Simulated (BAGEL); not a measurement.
**triplet C3H4F2 at 3 levels**

We compute a comparison of 3 runs (UHF/STO-3G, ROHF/6-31G*, UHF/6-31G*) of triplet C3H4F2. 

The calculation is run with BAGEL 1.2.2.

1 further run of the same task is left out (set aside as unsound or not needed).

## 1. The system as given

C3H4F2 has 9 atoms, charge 0, and is taken as a triplet. SMILES of the parent species: `F/C=C\CF`. The shape is that of a PBE0-D4/def2-TZVP optimisation. This is one conformer, not always the lowest. That shape belongs to the parent species and isn't relaxed for this state.

Bond lengths: F1–C2 1.336 Å, C2–C3 1.320 Å, C3–C4 1.485 Å, C4–F5 1.387 Å, C2–H6 1.084 Å, C3–H7 1.084 Å, C4–H8 1.095 Å, C4–H9 1.091 Å. Some angles: F1–C2–C3 122.6°, C2–C3–C4 124.9°, C3–C4–F5 109.9°, F1–C2–H6 112.2°, C3–C2–H6 125.2°, C2–C3–H7 117.2°, C4–C3–H7 117.9°, C3–C4–H8 111.0°, C3–C4–H9 111.5°, F5–C4–H8 107.0°.

## 2. A single-point energy at UHF/STO-3G (density fitting with qzvpp-jkfit) (run 1)

Input file hf.json:

```json
{ "bagel" : [

{
  "title" : "molecule",
  "basis" : "sto-3g",
  "df_basis" : "qzvpp-jkfit",
  "angstrom" : true,
  "geometry" : [
    { "atom" : "F", "xyz" : [      -1.771300,       0.696200,      -0.764200 ] },
    { "atom" : "C", "xyz" : [      -0.756800,      -0.083800,      -1.148800 ] },
    { "atom" : "C", "xyz" : [       0.269900,      -0.355400,      -0.364300 ] },
    { "atom" : "C", "xyz" : [       0.439500,       0.155200,       1.019400 ] },
    { "atom" : "F", "xyz" : [       1.656600,       0.811400,       1.133700 ] },
    { "atom" : "H", "xyz" : [      -0.888900,      -0.458700,      -2.156900 ] },
    { "atom" : "H", "xyz" : [       1.042400,      -1.001300,      -0.765600 ] },
    { "atom" : "H", "xyz" : [       0.449800,      -0.666700,       1.742700 ] },
    { "atom" : "H", "xyz" : [      -0.352600,       0.856800,       1.286900 ] }
  ]
},

{
  "title" : "uhf",
  "charge" : 0,
  "nopen" : 2
},

{
  "title" : "print",
  "file" : "orbitals.molden",
  "orbitals" : true
}

]}
```

Run with:

```bash
$ BAGEL_NUM_THREADS=1 BAGEL hf.json > hf.out
```

Output:

```text
* using 1 threads per process

  ===============================================================
  ===============================================================

  *** Geometry ***

  { "atom" : "F", "xyz" : [     -3.347272,      1.315627,     -1.444129 ] },
  { "atom" : "C", "xyz" : [     -1.430145,     -0.158359,     -2.170917 ] },
  { "atom" : "C", "xyz" : [      0.510037,     -0.671609,     -0.688427 ] },
  { "atom" : "C", "xyz" : [      0.830535,      0.293285,      1.926387 ] },
  { "atom" : "F", "xyz" : [      3.130520,      1.533324,      2.142383 ] },
  { "atom" : "H", "xyz" : [     -1.679778,     -0.866817,     -4.075950 ] },
  { "atom" : "H", "xyz" : [      1.969851,     -1.892183,     -1.446774 ] },
  { "atom" : "H", "xyz" : [      0.849999,     -1.259880,      3.293226 ] },
  { "atom" : "H", "xyz" : [     -0.666317,      1.619117,      2.431889 ] },

  Number of auxiliary basis functions:      451

  Since a DF basis is specified, we compute 2- and 3-index integrals:
    o Being stored without compression. Storage requirement is 0.003 GB

  Number of basis functions:       29
  Number of electrons      :       40

    * METHOD: MOLECULE                             0.37

  *** Open-shell HF ***

  === Nuclear Repulsion ===
   168.4425521106

      * DIIS with orbital gradients will be used.

  === UHF iteration (sto-3g) ===
      0       -310.29683793          0.03602293           0.07
      1       -310.41442407          0.00905879           0.07
      2       -310.42463547          0.00290737           0.07
      3       -310.42625614          0.00126383           0.09
      4       -310.42695400          0.00051343           0.08
      5       -310.42711615          0.00010119           0.08
      6       -310.42712362          0.00001830           0.07
      7       -310.42712448          0.00000691           0.07
      8       -310.42712477          0.00000356           0.09
      9       -310.42712489          0.00000135           0.10
     10       -310.42712491          0.00000060           0.12
     11       -310.42712491          0.00000025           0.07
     12       -310.42712491          0.00000012           0.06
     13       -310.42712491          0.00000004           0.10
     14       -310.42712491          0.00000002           0.11
     15       -310.42712491          0.00000001           0.08
    * SCF iteration converged.

    * S^2 (UHF) is 2.0215

    * Permanent dipole moment:
           (    0.109106,     0.432120,     0.131000) a.u.

    * METHOD: UHF                                  1.50

    * METHOD: PRINT                                0.00

  ===============================================================
```

It took 2.3 s on 1 thread of Intel Xeon at 2.50GHz (Skylake/Cascade Lake), shared host.

## 3. A single-point energy at ROHF/6-31G(d) (density fitting with qzvpp-jkfit, spherical functions) (run 2)

Input file calc.json:

```json
{ "bagel": [

{
  "title": "molecule",
  "basis": "6-31gs.json",
  "df_basis": "qzvpp-jkfit",
  "angstrom": true,
  "geometry": [
    { "atom": "F", "xyz": [   -1.771300,    0.696200,   -0.764200 ] },
    { "atom": "C", "xyz": [   -0.756800,   -0.083800,   -1.148800 ] },
    { "atom": "C", "xyz": [    0.269900,   -0.355400,   -0.364300 ] },
    { "atom": "C", "xyz": [    0.439500,    0.155200,    1.019400 ] },
    { "atom": "F", "xyz": [    1.656600,    0.811400,    1.133700 ] },
    { "atom": "H", "xyz": [   -0.888900,   -0.458700,   -2.156900 ] },
    { "atom": "H", "xyz": [    1.042400,   -1.001300,   -0.765600 ] },
    { "atom": "H", "xyz": [    0.449800,   -0.666700,    1.742700 ] },
    { "atom": "H", "xyz": [   -0.352600,    0.856800,    1.286900 ] }
  ]
},
{ "title": "rohf", "nopen": 2 },
{ "title": "print", "file": "orbitals.molden", "orbitals": true }

]}
```

The basis set 6-31G* is read from a file made from the Basis Set Exchange's data (not shown).

Run with:

```bash
$ BAGEL_NUM_THREADS=1 BAGEL calc.json > calc.out
```

Output:

```text
* using 1 threads per process

  ===============================================================
  ===============================================================

  *** Geometry ***

  { "atom" : "F", "xyz" : [     -3.347272,      1.315627,     -1.444129 ] },
  { "atom" : "C", "xyz" : [     -1.430145,     -0.158359,     -2.170917 ] },
  { "atom" : "C", "xyz" : [      0.510037,     -0.671609,     -0.688427 ] },
  { "atom" : "C", "xyz" : [      0.830535,      0.293285,      1.926387 ] },
  { "atom" : "F", "xyz" : [      3.130520,      1.533324,      2.142383 ] },
  { "atom" : "H", "xyz" : [     -1.679778,     -0.866817,     -4.075950 ] },
  { "atom" : "H", "xyz" : [      1.969851,     -1.892183,     -1.446774 ] },
  { "atom" : "H", "xyz" : [      0.849999,     -1.259880,      3.293226 ] },
  { "atom" : "H", "xyz" : [     -0.666317,      1.619117,      2.431889 ] },

  Number of auxiliary basis functions:      451

  Since a DF basis is specified, we compute 2- and 3-index integrals:
    o Being stored without compression. Storage requirement is 0.022 GB

  Number of basis functions:       78
  Number of electrons      :       40

    * METHOD: MOLECULE                             0.52

  *** Open-shell HF ***

  === Nuclear Repulsion ===
   168.4425521106

      * DIIS with orbital gradients will be used.

  === ROHF iteration (6-31gs.json) ===
      0       -314.38688105          0.03789478           0.22
      1       -314.54504733          0.02348191           0.23
      2       -314.59098435          0.01418115           0.25
      3       -314.61555630          0.00185919           0.21
      4       -314.61749159          0.00059709           0.19
      5       -314.61780866          0.00025721           0.22
      6       -314.61786924          0.00010242           0.23
      7       -314.61788624          0.00005459           0.23
      8       -314.61788873          0.00002862           0.27
      9       -314.61789033          0.00000860           0.22
     10       -314.61788992          0.00000416           0.20
     11       -314.61788996          0.00000212           0.21
     12       -314.61788990          0.00000086           0.22
     13       -314.61788992          0.00000048           0.20
     14       -314.61788992          0.00000025           0.18
     15       -314.61788993          0.00000012           0.23
     16       -314.61788993          0.00000007           0.28
     17       -314.61788993          0.00000003           0.22
     18       -314.61788993          0.00000002           0.27
     19       -314.61788993          0.00000001           0.21
    * SCF iteration converged.

    * S^2 (ROHF) is 2.0000

    * Permanent dipole moment:
           (    0.190119,     0.774545,     0.285571) a.u.

    * METHOD: ROHF                                 4.77

    * METHOD: PRINT                                0.02

  ===============================================================
```

Wall time 6 s (1 thread of Intel Xeon at 2.50GHz (Skylake/Cascade Lake), shared host).

## 4. The energy at UHF/6-31G(d) (density fitting with qzvpp-jkfit, spherical functions) (run 3)

Input file input.json:

```json
{ "bagel" : [

{
  "title" : "molecule",
  "basis" : "6-31gs.json",
  "df_basis" : "qzvpp-jkfit",
  "angstrom" : "true",
  "geometry" : [
    { "atom" : "F", "xyz" : [   -1.771300,    0.696200,   -0.764200 ] },
    { "atom" : "C", "xyz" : [   -0.756800,   -0.083800,   -1.148800 ] },
    { "atom" : "C", "xyz" : [    0.269900,   -0.355400,   -0.364300 ] },
    { "atom" : "C", "xyz" : [    0.439500,    0.155200,    1.019400 ] },
    { "atom" : "F", "xyz" : [    1.656600,    0.811400,    1.133700 ] },
    { "atom" : "H", "xyz" : [   -0.888900,   -0.458700,   -2.156900 ] },
    { "atom" : "H", "xyz" : [    1.042400,   -1.001300,   -0.765600 ] },
    { "atom" : "H", "xyz" : [    0.449800,   -0.666700,    1.742700 ] },
    { "atom" : "H", "xyz" : [   -0.352600,    0.856800,    1.286900 ] }
  ]
},
{ "title" : "uhf", "nopen" : 2 },
{ "title" : "print", "file" : "orbitals.molden", "orbitals" : "true" }

]}
```

The basis set 6-31G* is read from a file made from the Basis Set Exchange's data (not shown).

Run with:

```bash
$ BAGEL_NUM_THREADS=1 BAGEL input.json > input.out
```

Output:

```text
* using 1 threads per process

  ===============================================================
  ===============================================================

  *** Geometry ***

  { "atom" : "F", "xyz" : [     -3.347272,      1.315627,     -1.444129 ] },
  { "atom" : "C", "xyz" : [     -1.430145,     -0.158359,     -2.170917 ] },
  { "atom" : "C", "xyz" : [      0.510037,     -0.671609,     -0.688427 ] },
  { "atom" : "C", "xyz" : [      0.830535,      0.293285,      1.926387 ] },
  { "atom" : "F", "xyz" : [      3.130520,      1.533324,      2.142383 ] },
  { "atom" : "H", "xyz" : [     -1.679778,     -0.866817,     -4.075950 ] },
  { "atom" : "H", "xyz" : [      1.969851,     -1.892183,     -1.446774 ] },
  { "atom" : "H", "xyz" : [      0.849999,     -1.259880,      3.293226 ] },
  { "atom" : "H", "xyz" : [     -0.666317,      1.619117,      2.431889 ] },

  Number of auxiliary basis functions:      451

  Since a DF basis is specified, we compute 2- and 3-index integrals:
    o Being stored without compression. Storage requirement is 0.022 GB

  Number of basis functions:       78
  Number of electrons      :       40

    * METHOD: MOLECULE                             0.83

  *** Open-shell HF ***

  === Nuclear Repulsion ===
   168.4425521106

      * DIIS with orbital gradients will be used.

  === UHF iteration (6-31gs.json) ===
      0       -314.38688105          0.03789478           0.29
      1       -314.55234589          0.02338085           0.27
      2       -314.59997604          0.01403133           0.23
      3       -314.62397730          0.00182191           0.24
      4       -314.62640904          0.00058369           0.24
      5       -314.62673545          0.00025826           0.24
      6       -314.62682419          0.00009557           0.31
      7       -314.62683611          0.00005124           0.24
      8       -314.62683910          0.00002806           0.26
      9       -314.62684015          0.00000763           0.30
     10       -314.62684019          0.00000367           0.22
     11       -314.62684021          0.00000162           0.25
     12       -314.62684021          0.00000069           0.25
     13       -314.62684021          0.00000035           0.21
     14       -314.62684021          0.00000015           0.23
     15       -314.62684021          0.00000007           0.22
     16       -314.62684021          0.00000004           0.23
     17       -314.62684021          0.00000002           0.21
     18       -314.62684021          0.00000001           0.22
     19       -314.62684021          0.00000000           0.19
    * SCF iteration converged.

    * S^2 (UHF) is 2.0217

    * Permanent dipole moment:
           (    0.188744,     0.770575,     0.278583) a.u.

    * METHOD: UHF                                  5.35

    * METHOD: PRINT                                0.01

  ===============================================================
```

It took 6.9 s on 1 thread of Intel Xeon at 2.50GHz (Skylake/Cascade Lake), shared host.

## 5. The series

```csv
run,level,energy (Eh),dipole moment (D),⟨S²⟩,wall time
1,UHF/STO-3G (density fitting with qzvpp-jkfit),-310.427125,1.18,2.022,2.3 s
2,"ROHF/6-31G* (density fitting with qzvpp-jkfit, spherical functions)",-314.617890,2.15,2.000,6 s
3,"UHF/6-31G* (density fitting with qzvpp-jkfit, spherical functions)",-314.626840,2.14,2.022,6.9 s
```

## 6. Outcome

```
            quantity          value
 run 3: total energy  -314.62684 Eh
run 3: dipole moment         2.14 D
         run 3: ⟨S²⟩          2.022
```

**Reading.** The dipole moment (its size) runs from 1.18 D (UHF/STO-3G) to 2.15 D (ROHF/6-31G*). The two ends differ in method and basis. In run 1 the basis is minimal, so the values are rough. All runs together took 15 s, the longest 6.9 s.
